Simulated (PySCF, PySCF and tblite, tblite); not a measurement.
# 1,3-Pentadiene, (E)- (C₅H₈): conformers and averaged spectra, part 2 of 3

PySCF and tblite. Atoms count from 0.

### Step 9. Couplings, conformer 1: B3LYP/pcJ-1

Job settings and geometry (Å):

```
{"job": {"xc": "B3LYP", "basis": "pcJ-1", "kind": "j"}, "charge": 0, "multiplicity": 1}
C     -1.153940     0.344640     2.471317
C     -0.979381     0.577184     1.162658
C      0.161872     0.123158     0.387554
C      0.327533     0.365056    -0.923425
C      1.485852    -0.084450    -1.744501
H     -2.033466     0.710957     3.005559
H     -0.418558    -0.222631     3.049934
H     -1.739021     1.150504     0.616048
H      0.926426    -0.452587     0.925232
H     -0.448864     0.942030    -1.443370
H      2.210586    -0.657401    -1.147666
H      2.014008     0.774465    -2.193096
H      1.157128    -0.717908    -2.586095
```

What it wrote:

```text
coarse grid: 10392 points
cycle   1  E = -195.2408636845  dE =  3.201e-01  |g| = 4.103e-01  |ddm| = 2.870e+00
cycle   2  E = -195.2348775178  dE =  5.986e-03  |g| = 4.390e-01  |ddm| = 7.166e-01
cycle   3  E = -195.2868508465  dE = -5.197e-02  |g| = 3.596e-02  |ddm| = 3.905e-01
cycle   4  E = -195.2866898944  dE =  1.610e-04  |g| = 4.363e-02  |ddm| = 5.765e-02
cycle   5  E = -195.2871729933  dE = -4.831e-04  |g| = 4.484e-03  |ddm| = 3.407e-02
cycle   6  E = -195.2871768312  dE = -3.838e-06  |g| = 2.158e-03  |ddm| = 4.873e-03
final grid: 99016 points
cycle   7  E = -195.3296656796  dE = -8.440e-05  |g| = 6.788e-03  |ddm| = 2.173e-02
cycle   8  E = -195.3296485678  dE =  1.711e-05  |g| = 1.029e-02  |ddm| = 1.364e-02
cycle   9  E = -195.3296768970  dE = -2.833e-05  |g| = 2.019e-03  |ddm| = 9.198e-03
cycle  10  E = -195.3296779299  dE = -1.033e-06  |g| = 4.477e-04  |ddm| = 1.810e-03
cycle  11  E = -195.3296779740  dE = -4.417e-08  |g| = 1.595e-04  |ddm| = 3.858e-04
cycle  12  E = -195.3296779802  dE = -6.195e-09  |g| = 2.162e-05  |ddm| = 1.197e-04
cycle  13  E = -195.3296779803  dE = -9.834e-11  |g| = 8.662e-06  |ddm| = 2.183e-05
converged SCF energy = -195.3296779803

Indirect spin-spin couplings (Hz)
  i      j    bonds     total        FC       PSO       DSO        SD
  0 C    1 C    1     77.023    86.547    -9.658     0.134         -
  0 C    2 C    2      0.469     0.473     0.044    -0.047         -
  0 C    3 C    3      8.617     8.035     0.669    -0.087         -
  0 C    4 C    4     -0.509    -0.557     0.104    -0.056         -
  0 C    5 H    1    170.580   169.540     0.545     0.496         -
  0 C    6 H    1    164.822   163.765     0.526     0.531         -
  0 C    7 H    2      0.300     1.978    -1.152    -0.527         -
  0 C    8 H    3      5.392     5.692    -0.249    -0.051         -
  0 C    9 H    4     -1.531    -1.632     0.391    -0.290         -
  0 C   11 H    5      2.845     2.878     0.180    -0.213         -
  0 C   12 H    5      2.805     2.838     0.181    -0.214         -
  1 C    2 C    1     60.795    63.659    -3.071     0.207         -
  1 C    3 C    2      1.030     1.011     0.049    -0.030         -
  1 C    4 C    3      7.042     7.023     0.085    -0.066         -
  1 C    5 H    2     -0.640     1.089    -1.206    -0.523         -
  1 C    6 H    2     -1.874    -0.031    -1.337    -0.506         -
  1 C    7 H    1    158.294   157.197     0.306     0.791         -
  1 C    8 H    2      5.050     5.655    -0.327    -0.278         -
  1 C    9 H    3      8.896     9.029    -0.191     0.058         -
  1 C   10 H    4     -0.365    -0.365     0.217    -0.218         -
  1 C   11 H    4     -3.299    -3.273     0.211    -0.237         -
  1 C   12 H    4     -3.247    -3.221     0.212    -0.238         -
  2 C    3 C    1     78.151    87.542    -9.573     0.182         -
  2 C    4 C    2      1.489     1.872    -0.337    -0.046         -
  2 C    5 H    3     14.109    14.197     0.387    -0.475         -
  2 C    6 H    3      9.385     9.528    -0.152     0.008         -
  2 C    7 H    2      4.723     5.313    -0.319    -0.271         -
  2 C    8 H    1    157.507   156.269     0.378     0.861         -
  2 C    9 H    2      0.211     1.968    -1.363    -0.394         -
  2 C   10 H    3      7.220     7.569    -0.387     0.038         -
  2 C   11 H    3      8.297     8.411     0.248    -0.363         -
  2 C   12 H    3      8.343     8.457     0.252    -0.365         -
  3 C    4 C    1     48.143    49.466    -1.487     0.164         -
  3 C    5 H    4     -0.592    -0.668     0.390    -0.315         -
  3 C    6 H    4     -1.616    -1.737     0.392    -0.271         -
  3 C    7 H    3      5.465     5.741    -0.291     0.015         -
  3 C    8 H    2      0.564     2.306    -1.331    -0.411         -
  3 C    9 H    1    157.373   156.242     0.346     0.786         -
  3 C   10 H    2     -4.601    -4.260    -0.104    -0.237         -
  3 C   11 H    2     -8.680    -8.622     0.156    -0.214         -
  3 C   12 H    2     -8.621    -8.559     0.153    -0.215         -
  4 C    5 H    5      0.924     0.927     0.224    -0.228         -
  4 C    6 H    5      0.601     0.601     0.141    -0.141         -
  4 C    7 H    4     -0.611    -0.609     0.238    -0.241         -
  4 C    8 H    3      7.461     7.603    -0.115    -0.027         -
  4 C    9 H    2      5.626     5.803     0.169    -0.346         -
  4 C   10 H    1    133.731   131.992     1.164     0.575         -
  4 C   11 H    1    132.711   130.872     1.290     0.550         -
  4 C   12 H    1    132.764   130.925     1.288     0.550         -
  5 H    6 H    2      1.746     1.505     3.770    -3.529         -
  5 H    7 H    3     11.452    11.883     0.214    -0.645         -
  5 H    8 H    4     -1.128    -0.955     1.518    -1.690         -
  5 H    9 H    5      0.995     1.067     0.781    -0.853         -
  5 H   11 H    6     -2.148    -2.074     0.729    -0.803         -
  5 H   12 H    6     -2.123    -2.048     0.730    -0.805         -
  6 H    7 H    3     18.139    18.658     2.726    -3.245         -
  6 H    8 H    4     -0.930    -0.933    -1.244     1.246         -
  6 H    9 H    5      0.958     1.055     1.125    -1.222         -
  6 H   11 H    6     -2.041    -1.970     0.594    -0.665         -
  6 H   12 H    6     -2.016    -1.945     0.598    -0.669         -
  7 H    8 H    3     11.548    11.747     2.733    -2.932         -
  7 H    9 H    4     -0.925    -0.975    -1.476     1.525         -
  7 H   11 H    5      0.932     0.990     0.691    -0.749         -
  7 H   12 H    5      0.921     0.978     0.691    -0.749         -
  8 H    9 H    3     15.791    16.282     2.676    -3.167         -
  8 H   10 H    4     -0.519    -0.547    -1.482     1.510         -
  8 H   11 H    4     -3.204    -3.069     1.023    -1.159         -
  8 H   12 H    4     -3.162    -3.027     1.034    -1.170         -
  9 H   10 H    3     14.407    14.559     2.773    -2.924         -
  9 H   11 H    3      5.060     5.156     0.720    -0.816         -
  9 H   12 H    3      5.105     5.201     0.708    -0.804         -
 10 H   11 H    2    -13.990   -14.044     2.725    -2.670         -
 10 H   12 H    2    -13.918   -13.972     2.728    -2.674         -
 11 H   12 H    2    -22.511   -22.605     2.672    -2.577         -
```

It took 22 s on 1 thread of Arm Neoverse V2, shared host; peak memory 0.87 GiB.

In short: HOMO -6.24 eV, LUMO -0.82 eV; dipole 0.66 D.

### Step 10. Couplings, conformer 2: B3LYP/pcJ-1

Job settings and geometry (Å):

```
{"job": {"xc": "B3LYP", "basis": "pcJ-1", "kind": "j"}, "charge": 0, "multiplicity": 1}
C     -2.362302     0.051324     0.281444
C     -1.517182    -0.477642    -0.613275
C     -0.058022    -0.521936    -0.505160
C      0.706904     0.361367     0.154926
C      2.189702     0.287105     0.280023
H     -3.440395     0.061271     0.105070
H     -2.006958     0.481492     1.222767
H     -1.939524    -0.942060    -1.512875
H      0.439080    -1.346096    -1.032818
H      0.216570     1.218285     0.634971
H      2.600764    -0.585661    -0.248665
H      2.494846     0.219147     1.338498
H      2.672130     1.193891    -0.122635
```

What it wrote:

```text
coarse grid: 10392 points
cycle   1  E = -195.2348192564  dE =  3.176e-01  |g| = 4.144e-01  |ddm| = 2.856e+00
cycle   2  E = -195.2279272683  dE =  6.892e-03  |g| = 4.466e-01  |ddm| = 7.323e-01
cycle   3  E = -195.2816311427  dE = -5.370e-02  |g| = 1.715e-02  |ddm| = 3.935e-01
cycle   4  E = -195.2816623708  dE = -3.123e-05  |g| = 1.207e-02  |ddm| = 2.200e-02
cycle   5  E = -195.2816881433  dE = -2.577e-05  |g| = 6.069e-03  |ddm| = 1.269e-02
cycle   6  E = -195.2816972678  dE = -9.125e-06  |g| = 9.472e-04  |ddm| = 5.021e-03
final grid: 99016 points
cycle   7  E = -195.3240040237  dE = -8.873e-05  |g| = 5.512e-03  |ddm| = 2.113e-02
cycle   8  E = -195.3240008796  dE =  3.144e-06  |g| = 6.469e-03  |ddm| = 8.947e-03
cycle   9  E = -195.3240112994  dE = -1.042e-05  |g| = 1.176e-03  |ddm| = 5.143e-03
cycle  10  E = -195.3240115290  dE = -2.296e-07  |g| = 7.104e-04  |ddm| = 1.436e-03
cycle  11  E = -195.3240116588  dE = -1.298e-07  |g| = 4.364e-05  |ddm| = 5.434e-04
cycle  12  E = -195.3240116592  dE = -3.664e-10  |g| = 1.957e-05  |ddm| = 4.558e-05
converged SCF energy = -195.3240116592

Indirect spin-spin couplings (Hz)
  i      j    bonds     total        FC       PSO       DSO        SD
  0 C    1 C    1     77.161    86.809    -9.785     0.137         -
  0 C    2 C    2     -1.462    -1.462     0.052    -0.051         -
  0 C    3 C    3      5.949     5.691     0.270    -0.013         -
  0 C    4 C    4     -1.150    -1.125     0.027    -0.052         -
  0 C    5 H    1    170.732   169.713     0.509     0.510         -
  0 C    6 H    1    165.005   163.963     0.482     0.560         -
  0 C    7 H    2     -0.842     0.859    -1.179    -0.522         -
  0 C    8 H    3      7.781     7.877     0.409    -0.505         -
  0 C    9 H    4     -1.699    -1.615    -0.256     0.172         -
  0 C   10 H    5      0.205     0.254     0.176    -0.225         -
  0 C   11 H    5      3.268     3.308     0.108    -0.147         -
  0 C   12 H    5      2.650     2.677     0.169    -0.196         -
  1 C    2 C    1     60.559    62.920    -2.566     0.206         -
  1 C    3 C    2     -0.429    -0.526     0.131    -0.034         -
  1 C    4 C    3      6.525     6.502     0.091    -0.068         -
  1 C    5 H    2     -0.648     1.115    -1.243    -0.519         -
  1 C    6 H    2     -2.312    -0.447    -1.371    -0.494         -
  1 C    7 H    1    159.693   158.531     0.410     0.752         -
  1 C    8 H    2      2.260     2.683    -0.172    -0.251         -
  1 C    9 H    3      6.968     7.147    -0.186     0.007         -
  1 C   10 H    4     -0.272    -0.263     0.202    -0.211         -
  1 C   11 H    4     -3.180    -3.134     0.203    -0.249         -
  1 C   12 H    4     -2.817    -2.781     0.212    -0.248         -
  2 C    3 C    1     78.349    87.839    -9.674     0.185         -
  2 C    4 C    2      1.508     1.878    -0.324    -0.046         -
  2 C    5 H    3     12.981    13.088     0.370    -0.477         -
  2 C    6 H    3      7.370     7.556    -0.146    -0.041         -
  2 C    7 H    2      2.288     2.693    -0.157    -0.248         -
  2 C    8 H    1    158.634   157.303     0.502     0.829         -
  2 C    9 H    2     -0.200     1.571    -1.388    -0.382         -
  2 C   10 H    3      7.301     7.650    -0.385     0.035         -
  2 C   11 H    3      8.570     8.685     0.246    -0.361         -
  2 C   12 H    3      8.386     8.505     0.250    -0.369         -
  3 C    4 C    1     48.055    49.370    -1.481     0.166         -
  3 C    5 H    4     -1.867    -1.882     0.338    -0.323         -
  3 C    6 H    4     -1.791    -1.704    -0.269     0.182         -
  3 C    7 H    3      7.841     7.905     0.401    -0.465         -
  3 C    8 H    2     -0.824     0.951    -1.371    -0.405         -
  3 C    9 H    1    157.824   156.708     0.304     0.811         -
  3 C   10 H    2     -4.659    -4.312    -0.115    -0.232         -
  3 C   11 H    2     -8.822    -8.786     0.168    -0.204         -
  3 C   12 H    2     -8.403    -8.317     0.125    -0.211         -
  4 C    5 H    5      0.531     0.549     0.238    -0.255         -
  4 C    6 H    5      0.476     0.479     0.099    -0.102         -
  4 C    7 H    4     -0.214    -0.217     0.286    -0.283         -
  4 C    8 H    3      7.938     8.086    -0.124    -0.024         -
  4 C    9 H    2      5.820     5.993     0.161    -0.334         -
  4 C   10 H    1    133.703   131.968     1.157     0.577         -
  4 C   11 H    1    132.310   130.462     1.294     0.554         -
  4 C   12 H    1    132.984   131.156     1.277     0.551         -
  5 H    6 H    2      1.890     1.644     3.706    -3.461         -
  5 H    7 H    3     12.213    12.658     0.178    -0.623         -
  5 H    8 H    4     -0.472    -0.348     1.579    -1.703         -
  5 H    9 H    5      0.713     0.811     0.813    -0.911         -
  5 H   11 H    6     -1.674    -1.602     0.770    -0.843         -
  5 H   12 H    6     -1.648    -1.577     0.804    -0.876         -
  6 H    7 H    3     18.658    19.180     2.724    -3.246         -
  6 H    8 H    4     -1.727    -1.563     1.510    -1.674         -
  6 H    9 H    5      0.754     0.625    -1.972     2.101         -
  6 H   11 H    6     -1.744    -1.708     0.010    -0.046         -
  6 H   12 H    6     -1.515    -1.464     0.480    -0.532         -
  7 H    8 H    3      6.508     6.565     0.174    -0.231         -
  7 H    9 H    4     -1.653    -1.506     1.494    -1.640         -
  7 H   11 H    5      1.564     1.648     1.084    -1.167         -
  7 H   12 H    5      2.607     2.681     0.900    -0.974         -
  8 H    9 H    3     16.350    16.847     2.671    -3.167         -
  8 H   10 H    4     -0.553    -0.578    -1.511     1.536         -
  8 H   11 H    4     -3.623    -3.482     1.050    -1.191         -
  8 H   12 H    4     -3.619    -3.478     1.027    -1.168         -
  9 H   10 H    3     14.431    14.578     2.746    -2.893         -
  9 H   11 H    3      4.948     5.040     0.709    -0.801         -
  9 H   12 H    3      5.109     5.198     0.647    -0.736         -
 10 H   11 H    2    -14.302   -14.358     2.707    -2.651         -
 10 H   12 H    2    -13.474   -13.526     2.732    -2.680         -
 11 H   12 H    2    -22.206   -22.299     2.664    -2.571         -
```

It took 21 s on 1 thread of Arm Neoverse V2, shared host; peak memory 0.87 GiB.

In short: HOMO -6.30 eV, LUMO -0.91 eV; dipole 0.53 D.

### Step 11. Excited states, conformer 1: PBE0/def2-SVPD

Job settings and geometry (Å):

```
{"job": {"xc": "PBE0", "basis": "def2-SVPD", "nstates": 8, "ntriplets": 0, "kind": "uv"}, "charge": 0, "multiplicity": 1}
C     -1.153940     0.344640     2.471317
C     -0.979381     0.577184     1.162658
C      0.161872     0.123158     0.387554
C      0.327533     0.365056    -0.923425
C      1.485852    -0.084450    -1.744501
H     -2.033466     0.710957     3.005559
H     -0.418558    -0.222631     3.049934
H     -1.739021     1.150504     0.616048
H      0.926426    -0.452587     0.925232
H     -0.448864     0.942030    -1.443370
H      2.210586    -0.657401    -1.147666
H      2.014008     0.774465    -2.193096
H      1.157128    -0.717908    -2.586095
```

What it wrote:

```text
coarse grid: 10392 points
cycle   1  E = -194.8699123831  dE =  3.357e-01  |g| = 3.277e-01  |ddm| = 5.117e+00
cycle   2  E = -194.8721590193  dE = -2.247e-03  |g| = 3.251e-01  |ddm| = 1.119e+00
cycle   3  E = -194.9019382438  dE = -2.978e-02  |g| = 3.271e-02  |ddm| = 5.172e-01
cycle   4  E = -194.9019631142  dE = -2.487e-05  |g| = 3.187e-02  |ddm| = 9.421e-02
cycle   5  E = -194.9022305497  dE = -2.674e-04  |g| = 3.140e-03  |ddm| = 5.043e-02
cycle   6  E = -194.9022326986  dE = -2.149e-06  |g| = 1.391e-03  |ddm| = 8.888e-03
final grid: 99016 points
cycle   7  E = -194.9326151321  dE = -2.368e-05  |g| = 6.925e-03  |ddm| = 1.317e-01
cycle   8  E = -194.9326086326  dE =  6.500e-06  |g| = 8.400e-03  |ddm| = 2.488e-02
cycle   9  E = -194.9326280885  dE = -1.946e-05  |g| = 1.778e-03  |ddm| = 1.395e-02
cycle  10  E = -194.9326289687  dE = -8.802e-07  |g| = 1.059e-04  |ddm| = 2.490e-03
cycle  11  E = -194.9326289701  dE = -1.357e-09  |g| = 8.135e-05  |ddm| = 4.245e-04
cycle  12  E = -194.9326289717  dE = -1.598e-09  |g| = 2.227e-05  |ddm| = 1.472e-04
cycle  13  E = -194.9326289718  dE = -1.215e-10  |g| = 5.228e-06  |ddm| = 4.886e-05
converged SCF energy = -194.9326289718

Static polarisability (au): isotropic 70.334, principal 44.364 56.146 110.493

Singlet excitations
state   eV       nm        f      main configurations
  1   5.7014    217.5   0.80812   H->L 0.97
  2   6.4282    192.9   0.00098   H->L+1 0.89
  3   6.5675    188.8   0.00027   H->L+2 0.93
  4   6.7758    183.0   0.01131   H->L+3 0.94
  5   6.8989    179.7   0.00182   H->L+4 0.73, H-1->L 0.26
  6   7.2930    170.0   0.00087   H-2->L 0.98
  7   7.6887    161.3   0.02525   H->L+5 0.97
  8   7.9040    156.9   0.00211   H-3->L 0.78, H->L+6 0.17
```

Run time: 17 s. Hardware: 1 thread of Arm Neoverse V2, shared host; peak memory 0.8 GiB.

This run: HOMO -6.47 eV, LUMO -0.68 eV; dipole 0.69 D; S1 5.70 eV.

### Step 12. Excited states, conformer 2: PBE0/def2-SVPD

Job settings and geometry (Å):

```
{"job": {"xc": "PBE0", "basis": "def2-SVPD", "nstates": 8, "ntriplets": 0, "kind": "uv"}, "charge": 0, "multiplicity": 1}
C     -2.362302     0.051324     0.281444
C     -1.517182    -0.477642    -0.613275
C     -0.058022    -0.521936    -0.505160
C      0.706904     0.361367     0.154926
C      2.189702     0.287105     0.280023
H     -3.440395     0.061271     0.105070
H     -2.006958     0.481492     1.222767
H     -1.939524    -0.942060    -1.512875
H      0.439080    -1.346096    -1.032818
H      0.216570     1.218285     0.634971
H      2.600764    -0.585661    -0.248665
H      2.494846     0.219147     1.338498
H      2.672130     1.193891    -0.122635
```

What it wrote:

```text
coarse grid: 10392 points
cycle   1  E = -194.8640482618  dE =  3.328e-01  |g| = 3.323e-01  |ddm| = 5.530e+00
cycle   2  E = -194.8656566111  dE = -1.608e-03  |g| = 3.327e-01  |ddm| = 1.754e+00
cycle   3  E = -194.8969182438  dE = -3.126e-02  |g| = 1.492e-02  |ddm| = 6.983e-01
cycle   4  E = -194.8969353269  dE = -1.708e-05  |g| = 1.358e-02  |ddm| = 7.234e-02
cycle   5  E = -194.8969785706  dE = -4.324e-05  |g| = 4.343e-03  |ddm| = 2.702e-02
cycle   6  E = -194.8969835107  dE = -4.940e-06  |g| = 7.089e-04  |ddm| = 9.105e-03
final grid: 99016 points
cycle   7  E = -194.9270859742  dE = -2.586e-05  |g| = 6.289e-03  |ddm| = 1.143e-01
cycle   8  E = -194.9270852765  dE =  6.977e-07  |g| = 6.573e-03  |ddm| = 2.572e-02
cycle   9  E = -194.9270971408  dE = -1.186e-05  |g| = 6.639e-04  |ddm| = 1.210e-02
cycle  10  E = -194.9270972478  dE = -1.070e-07  |g| = 2.223e-04  |ddm| = 1.538e-03
cycle  11  E = -194.9270972609  dE = -1.311e-08  |g| = 3.361e-05  |ddm| = 5.687e-04
cycle  12  E = -194.9270972612  dE = -2.142e-10  |g| = 1.893e-05  |ddm| = 1.207e-04
converged SCF energy = -194.9270972612

Static polarisability (au): isotropic 66.299, principal 44.968 61.720 92.207

Singlet excitations
state   eV       nm        f      main configurations
  1   5.2860    234.6   0.36853   H->L 0.97
  2   6.3851    194.2   0.00302   H->L+1 0.91
  3   6.6792    185.6   0.00196   H->L+2 0.62, H-1->L 0.25
  4   6.8318    181.5   0.01247   H->L+2 0.36, H-1->L 0.30, H->L+4 0.19
  5   6.9106    179.4   0.00622   H->L+3 0.79, H->L+4 0.10
  6   7.2746    170.4   0.00130   H-2->L 0.97
  7   7.4711    166.0   0.01127   H-3->L 0.88
  8   7.8127    158.7   0.00852   H->L+5 0.93
```

Wall time 13 s (1 thread of Arm Neoverse V2, shared host); peak memory 0.78 GiB.

In short: HOMO -6.54 eV, LUMO -0.78 eV; dipole 0.57 D; S1 5.29 eV.

(Continued in part 3 of 3.)
